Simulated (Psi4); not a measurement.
# B3LYP/6-31G(d) (spherical functions) run of C3H5NO (methoxyacetonitrile)

What is the energy change on altering one bond length of C3H5NO (methoxyacetonitrile) at B3LYP/6-31G* (spherical functions)? 

Program for the calculation: Psi4 1.11.

4 further runs of the same task are left out: 3 that didn't finish, 1 set aside as unsound or not needed.

## Step 1: Starting point

C3H5NO: 10 atoms, total charge 0, spin state singlet. As SMILES, `COCC#N`. The shape is that of a PBE0-D4/def2-TZVP optimisation. This is one conformer, not always the lowest.

Bond lengths: C1–O2 1.410 Å, O2–C3 1.392 Å, C3–C4 1.471 Å, C4–N5 1.149 Å, C1–H6 1.089 Å, C1–H7 1.096 Å, C1–H8 1.098 Å, C3–H9 1.092 Å, C3–H10 1.100 Å. Some angles: C1–O2–C3 113.3°, O2–C3–C4 113.0°, C3–C4–N5 179.1°, O2–C1–H6 106.8°, O2–C1–H7 111.5°, O2–C1–H8 111.1°, O2–C3–H9 107.5°, O2–C3–H10 111.9°, C4–C3–H9 108.5°, C4–C3–H10 107.8°.

## Step 2: Energy and forces at B3LYP/6-31G(d) (spherical functions)

job.py

```python
import psi4

psi4.set_memory('2200 MB')
psi4.set_num_threads(1)
psi4.core.set_output_file('run.log', False)

mol = psi4.geometry("""
0 1
C     -2.53431171     0.37626337     0.28742734
O     -0.89433179    -0.57200120    -1.58736994
C      1.50671643    -1.14199929    -0.67616290
C      2.91142545     1.10505515     0.16193063
N      3.98119941     2.87278055     0.82979764
H     -4.35494944     0.68948547    -0.61784596
H     -1.84286092     2.16761035     1.06427486
H     -2.76582205    -0.98617248     1.83437605
H      2.55712070    -2.03404451    -2.21230237
H      1.43587060    -2.47697742     0.91589356
units au
symmetry c1
""")

options = {'puream': True, 'e_convergence': 1e-09, 'd_convergence': 1e-08, 'scf_type': 'pk', 'dft_radial_points': 99, 'dft_spherical_points': 590}
psi4.set_options(options)

E, wfn = psi4.gradient("b3lyp/6-31G*", return_wfn=True)
print('gradient / Eh bohr^-1')
print(E.np.round(6))
print(f'energy = {wfn.energy():.10f} Eh')
```

Run with:

```bash
$ python job.py
```

run.log:

```text
[...]
  Running in c1 symmetry.
[...]
  Nuclear repulsion =  160.882146590897634
[...]
  Multiplicity = 1
[...]
  Nalpha       = 19
  Nbeta        = 19
[...]
    Number of basis functions: 80
[...]
   @RKS iter   1:  -247.00313397305092   -4.67350e-01   8.92146e-03 DIIS/ADIIS
[...]
   @RKS iter  12:  -247.25452401228785   -1.62004e-12   5.32201e-09 DIIS
[...]
    Orbital Energies [Eh]
    ---------------------
    Doubly Occupied:
       1A    -19.174509     2A    -14.340953     3A    -10.281952
       4A    -10.235422     5A    -10.226634     6A     -1.071564
       7A     -0.913306     8A     -0.774922     9A     -0.686026
      10A     -0.546599    11A     -0.517581    12A     -0.514399
      13A     -0.443805    14A     -0.418338    15A     -0.371472
      16A     -0.358297    17A     -0.343114    18A     -0.328358
      19A     -0.289932
[...]
  @RKS Final Energy:  -247.25452401228785
   => Energetics <=
    Nuclear Repulsion Energy =            160.8821465908976336
    One-Electron Energy =                -653.0466450732869816
    Two-Electron Energy =                 272.1095364648415398
    DFT Exchange-Correlation Energy =     -27.1995619947400513
    Empirical Dispersion Energy =           0.0000000000000000
    VV10 Nonlocal Energy =                  0.0000000000000000
    Total Energy =                       -247.2545240122879022
[...]
 Multipole Moments:
 ------------------------------------------------------------------------------------
     Multipole            Electronic (a.u.)      Nuclear  (a.u.)        Total (a.u.)
 ------------------------------------------------------------------------------------
 L = 1.  Multiply by 2.5417464519 to convert [e a0] to [Debye]
 Dipole X            :          3.8578625           -4.5366544           -0.6787920
 Dipole Y            :          1.4682913           -2.4505091           -0.9822178
 Dipole Z            :         -0.9388895            1.0244646            0.0855751
 Magnitude           :                                                    1.1970102
[...]
  -Total Gradient:
     Atom            X                  Y                   Z
    ------   -----------------  -----------------  -----------------
       1        0.003273420576    -0.001808739095    -0.002817844409
       2        0.003585040628     0.001034406382     0.007815362118
       3       -0.003973083876     0.004368649651    -0.000657888850
       4        0.008489765796     0.016705135193     0.006173784383
       5       -0.013636118787    -0.022943732366    -0.008569731693
       6        0.001930532123    -0.000256907979     0.001028504567
       7       -0.000042018150    -0.001650897416    -0.001158966390
       8        0.000631556672     0.001138114000    -0.002073985625
       9       -0.000272159614     0.001427847955     0.001564633361
      10        0.000018299020     0.001981096709    -0.001302843409
[...]
```

The script printed:

```text
gradient / Eh bohr^-1
[[ 3.2730e-03 -1.8090e-03 -2.8180e-03]
 [ 3.5850e-03  1.0340e-03  7.8150e-03]
 [-3.9730e-03  4.3690e-03 -6.5800e-04]
 [ 8.4900e-03  1.6705e-02  6.1740e-03]
 [-1.3636e-02 -2.2944e-02 -8.5700e-03]
 [ 1.9310e-03 -2.5700e-04  1.0290e-03]
 [-4.2000e-05 -1.6510e-03 -1.1590e-03]
 [ 6.3200e-04  1.1380e-03 -2.0740e-03]
 [-2.7200e-04  1.4280e-03  1.5650e-03]
 [ 1.8000e-05  1.9810e-03 -1.3030e-03]]
energy = -247.2545240123 Eh
```

Run time: 44 s. Hardware: 1 thread of Intel Xeon Platinum 8259CL at 2.50GHz (Skylake/Cascade Lake), shared host; peak memory 1.4 GiB.

## Step 3: The distorted shape at the same level

c3h5no.json

```json
{
  "schema_name": "qcschema_input",
  "schema_version": 1,
  "molecule": {
    "schema_name": "qcschema_molecule",
    "schema_version": 2,
    "symbols": ["C", "O", "C", "C", "N", "H", "H", "H", "H", "H"],
    "geometry": [-2.69190353, 0.51009755, 0.51789456, -1.05192361, -0.43816702, -1.35690273, 1.34912461, -1.00816511, -0.44569569, 2.75383363, 1.23888933, 0.39239785, 3.82360759, 3.00661474, 1.06026486, -4.51254126, 0.82331966, -0.38737874, -2.00045274, 2.30144453, 1.29474207, -2.92341387, -0.85233829, 2.06484327, 2.5571207, -2.03404451, -2.21230237, 1.27827878, -2.34314323, 1.14636078],
    "molecular_charge": 0,
    "molecular_multiplicity": 1,
    "fix_symmetry": "c1"
  },
  "driver": "gradient",
  "model": {
    "method": "b3lyp",
    "basis": "6-31G*"
  },
  "keywords": {
    "reference": "rks",
    "puream": true,
    "e_convergence": 1e-09,
    "d_convergence": 1e-08,
    "scf_type": "pk",
    "dft_radial_points": 99,
    "dft_spherical_points": 590,
    "scf_properties": ["WIBERG_LOWDIN_INDICES", "MULLIKEN_CHARGES", "LOWDIN_CHARGES"]
  }
}
```

Run with:

```bash
$ psi4 --qcschema c3h5no.json -n 1 --memory 2200MB
```

stdout (excerpt; [...] marks lines left out):

```text
[...]
  Running in c1 symmetry.
[...]
  Nuclear repulsion =  160.177093833683699
[...]
  Multiplicity = 1
[...]
  Nalpha       = 19
  Nbeta        = 19
[...]
    Number of basis functions: 80
[...]
   @RKS iter   1:  -246.98455280002952   -5.06383e-01   8.99192e-03 ADIIS/DIIS
[...]
   @RKS iter  12:  -247.24283310691769   -2.47269e-12   5.97052e-09 DIIS
[...]
  @RKS Final Energy:  -247.24283310691769
   => Energetics <=
    Nuclear Repulsion Energy =            160.1770938336836991
    One-Electron Energy =                -651.6606220816078121
    Two-Electron Energy =                 271.3972044588471135
    DFT Exchange-Correlation Energy =     -27.1565093178406691
    Empirical Dispersion Energy =           0.0000000000000000
    VV10 Nonlocal Energy =                  0.0000000000000000
    Total Energy =                       -247.2428331069176863
[...]
 Multipole Moments:
[...]
  Mulliken Charges: (a.u.)
   Center  Symbol    Alpha    Beta     Spin     Total
       1     C     3.10795  3.10795  0.00000 -0.21590
       2     O     4.21287  4.21287  0.00000 -0.42573
       3     C     3.04367  3.04367  0.00000 -0.08734
       4     C     2.89314  2.89314  0.00000  0.21372
       5     N     3.65450  3.65450  0.00000 -0.30899
       6     H     0.41343  0.41343  0.00000  0.17314
       7     H     0.41813  0.41813  0.00000  0.16375
       8     H     0.43075  0.43075  0.00000  0.13850
       9     H     0.41290  0.41290  0.00000  0.17419
      10     H     0.41268  0.41268  0.00000  0.17465
[...]
  -Total Gradient:
     Atom            X                  Y                   Z
    ------   -----------------  -----------------  -----------------
       1        0.003234172930    -0.001947603779    -0.003884082564
       2       -0.000807884451     0.002528941177     0.009106460313
       3       -0.032546986736     0.028497658613     0.044480505709
       4        0.009004832912     0.020113411150     0.009471449642
       5       -0.013895771935    -0.023543524806    -0.008988860052
       6        0.001814345987    -0.000153745138     0.001173527875
       7       -0.000004069140    -0.001617626441    -0.001126607413
       8        0.000682118118     0.001106995188    -0.002079087748
       9        0.033684277506    -0.028042759526    -0.049381298527
      10       -0.001159327927     0.003054382286     0.001229987104
[...]
```

It took 44 s on 1 thread of Intel Xeon Platinum 8259CL at 2.50GHz (Skylake/Cascade Lake), shared host; peak memory 1.4 GiB.

## Step 4: Results

Level: B3LYP/6-31G* (spherical functions).

```
                                                         quantity          value
                                        first shape: total energy  -247.25452 Eh
                                       first shape: dipole moment         3.04 D
                                         first shape: HOMO energy       -7.89 eV
                                         first shape: LUMO energy        0.30 eV
                                       first shape: HOMO–LUMO gap        8.19 eV
                            first shape: largest force on an atom     1.441 eV/Å
                                    distorted shape: total energy  -247.24283 Eh
                                   distorted shape: dipole moment         3.04 D
                                     distorted shape: HOMO energy       -7.92 eV
                                     distorted shape: LUMO energy        0.19 eV
                                   distorted shape: HOMO–LUMO gap        8.11 eV
                        distorted shape: largest force on an atom     3.395 eV/Å
energy change with the C3–H9 bond stretched from 1.092 to 1.256 Å       0.318 eV
```

What this shows: With the C3–H9 bond stretched from 1.092 to 1.256 Å the energy rises by 0.32 eV (7.3 kcal/mol). The first shape isn't relaxed at this level, so the change isn't measured from a minimum. The largest force (first shape) is 1.44 eV/Å: the shape isn't a stationary point for this species at this level.
